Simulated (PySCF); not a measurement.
Method used: delta-SCF UKS SCAN, pcX-2 on the ionised atom, pcseg-1 elsewhere, spin-free X2C in PySCF. Geometries: GFN2-xTB; isolated species, one conformer each. Values against the vacuum level.

Task: Order these sites by rising C 1s binding energy.
A. Carbon in `C1=NC=NC=N1`
B. C4 in `[O:1]=[C:2]([SiH3:3])[CH2:4][SiH3:5]`
C. C5 in `[cH:1]1[cH:2][n:3][n:4][cH:5][n:6]1`
D. Carbon in `CS[SiH](O)O`
E. Carbon in `C[Si](O)(O)S`

Result: E (290.28 eV), B (290.56 eV), D (291.31 eV), C (292.89 eV), A (293.27 eV).

The highest is bonded to 2 N (aromatic in the SMILES) and H, the lowest to 3 H and Si; the range is 2.99 eV.

Task: Rank by computed Si 1s binding energy, lowest first.
A. Si5 in `[O:1]=[C:2]([SiH3:3])[CH2:4][SiH3:5]`
B. Silicon in `S[Si](C)(O)O`
C. Silicon in `O[SiH2]S`
D. Silicon in `N#C[SiH](C#N)N`

Result: A (1846.71 eV), C (1847.76 eV), B (1848.02 eV), D (1849.26 eV).

From the lowest up, the atoms are bonded to: C and 3 H (1846.71); O, S and 2 H (1847.76); 2 O, S and C (1848.02); N, 2 C and H (1849.26).

Time and hardware: 7 timed runs behind this (inputs of 7 to 13 atoms) took 11 s to 2.2 min of wall time each (median 26 s), on one thread of Arm Neoverse N1 (where recorded). Some hosts were shared with other jobs.
